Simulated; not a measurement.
# A basis-limit estimate, worked out

An elementary step of CH$_{2}$F$_{3}$, doublet (CHF₂ ([F][CH][F]) + HF → CF + HF + HF; F–C, C–H, F–H broken or loosened, F–H, F–H formed or tightened). “Start” and “end” are the PBE0-D4/def2-TZVP structures reached by relaxing down either side of its saddle point, with the molecules still in contact.

Basis: def2-TZVPP and def2-QZVPP; cores frozen in the correlated methods; orbitals are unrestricted.

Energies in eV:

| quantity | end | start |
| --- | --- | --- |
| Hartree–Fock, triple zeta (X = 3) | -9180.25383 | -9182.28362 |
| Hartree–Fock, quadruple zeta (X = 4) | -9180.66413 | -9182.69744 |
| MP2 correlation, X = 3 | -24.54042 | -24.65031 |
| MP2 correlation, X = 4 | -26.83471 | -26.94788 |
| CCSD(T) correlation, X = 3 | -25.74984 | -25.71887 |

Question: Work out the step energy at the basis limit: extrapolate Hartree–Fock as E(X) = E∞ + A exp(−7.88 √X) and the MP2 correlation as E(X) = E∞ + B X^−2.97 (the exponents that Neese and Valeev fitted for def2-TZVPP and QZVPP), then add CCSD(T) − MP2 in triple zeta.

Answer: Each step is linear, so take the differences first (end − start): Hartree–Fock 2.02979 (X = 3) and 2.03331 (X = 4); MP2 correlation 0.10989 and 0.11317; CCSD(T) correlation -0.03097.
Two points give E∞ = E(4) + w [E(4) − E(3)], with w = 1/(exp(7.88 (2 − √3)) − 1) = 0.1377 for Hartree–Fock and w = 1/((4/3)^2.97 − 1) = 0.7407 for the correlation.
Hartree–Fock: 2.03331 + 0.1377 × 0.00352 = 2.0338 eV.
MP2 correlation: 0.11317 + 0.7407 × 0.00328 = 0.1156 eV.
CCSD(T) − MP2: -0.03097 − 0.10989 = -0.1409 eV.
Sum: 2.0338 + 0.1156 + (-0.1409) = 2.0085 eV, or 46.32 kcal/mol. Plain CCSD(T) in triple zeta gives 1.9988 eV, so the larger basis shifts the result by 0.0097 eV.

No T1 diagnostic of these runs exceeds 0.018. ⟨S²⟩ of the unrestricted Hartree–Fock references: 0.76 (a pure state has 0.75).

Labels in which every atom is bracketed show which atoms are joined, not bond orders.

For scale, one of the runs: CCSD(T)/def2-TZVPP, 152 basis functions, launched by `dft run in.yaml --threads 4 --pin off --events-out ev --progress --plain --max-ram 9574MiB`. Hardware: 4 CPU threads of an Arm Neoverse V1, shared host. Wall time 100 s; peak host memory 3 GiB.
